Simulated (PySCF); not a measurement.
Gas-phase reaction: 3 C₃H₈ + CO₂ ⇌ CH₃COOH + 2 C₄H₁₀ (isobutane)

Method: PySCF energies plus ideal-gas RRHO corrections (1 bar). Table values come from the NASA 1993 polynomials. † marks an energy on the PBE0/def2-TZVP geometry and frequencies; other levels use their own. MP2 and CCSD(T) freeze the core. 6-31G* has spherical d functions here. All species are closed-shell singlets. B3LYP is the form with VWN-RPA correlation. MP2 isn't extrapolated to the basis-set limit; its ΔH°(298 K) is 33.7 kJ in def2-SVP and 19.3 kJ in def2-TZVPP. CCSD(T) isn't extrapolated to the basis-set limit. The harmonic model lacks anharmonicity and excited electronic states, which grow with temperature; levels with a mode under 35 cm⁻¹ are left out. Internal rotation in C₃H₈, CH₃COOH, C₄H₁₀ (isobutane) is treated as a harmonic vibration of one conformer, which makes the entropy rough.

```tsv
level	ΔH°(298 K), kJ	minus table	ΔG°(2500 K), kJ
table	5.3	-	345.4
B3LYP/6-31G*	41.9	36.6	369.3
B3LYP/def2-TZVP†	43.8	38.5	369.0
CCSD(T)/def2-SVP†	27.3	22.0	352.5
HF/6-31G*	51.5	46.2	393.1
MP2/def2-SVP†	33.7	28.4	358.9
PBE/def2-SVP	23.7	18.4	349.2
PBE0/def2-TZVP	17.7	12.4	342.9
r2SCAN/def2-TZVP†	20.4	15.1	345.7
ωB97M-V/def2-TZVP†	9.2	3.9	334.5
```
